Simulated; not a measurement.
System: BeH2, charge 0, multiplicity 1. SMILES: [BeH2]
Geometry from a B3LYP-D3(BJ)/def2-TZVP optimisation:
```xyz
3

Be     0.0000     0.0000     0.0000
H      0.0000     0.0000     1.3301
H      0.0000     0.0000    -1.3301
```
Charge 0, spin multiplicity 1.

Wanted: enthalpy of formation at 298 K, in kcal/mol. Terms: spin-orbit terms left out; dispersion terms only where a functional's name holds one; non-relativistic; UHF or UKS for open shells. First-principles rows: single points at B3LYP-D3(BJ) geometries, with unscaled harmonic terms from B3LYP/6-31G* at its own minima, enthalpies of formation by atomisation with measured atoms. The Hartree-Fock reference of Be atom is unstable towards a lower, spin-broken solution.

| species | coefficient | E at HF/STO-3G, Eh | E at PBE/def2-TZVPD, Eh | H(298 K) - E, kcal/mol |
|---|---|---|---|---|
| [BeH2] (BeH2) | +1 | -15.56009 | -15.86127 | 10.52 |
| Be atom | -1 | -14.35188 | -14.62825 | - |
| H atom | -2 | -0.46658 | -0.49962 | - |

The atoms take no thermal term, since their enthalpies of formation at 0 K are used: the result is the sum of coefficient times E, plus the molecule's thermal term, plus number times (enthalpy of formation minus H(298) - H(0)) over the atoms. Measured values of the atoms (G2/97 table in ASE), kcal/mol:

```csv
atom,number,enthalpy of formation of the gas at 0 K,H(298) - H(0) of the element's standard state
Be,1,76.48,0.46
H,2,51.63,1.01
```

 1 Eh = 627.5095 kcal/mol.

Compute it at each level from the table.


- HF/STO-3G: the sum of coefficient times E is -0.27505 Eh, or -172.60 kcal/mol; the thermal terms add 10.52; the atoms' measured terms add 177.26. Result: 15.2 kcal/mol.
- PBE/def2-TZVPD: the sum of coefficient times E is -0.23378 Eh, or -146.70 kcal/mol; the thermal terms add 10.52; the atoms' measured terms add 177.26. Result: 41.1 kcal/mol.
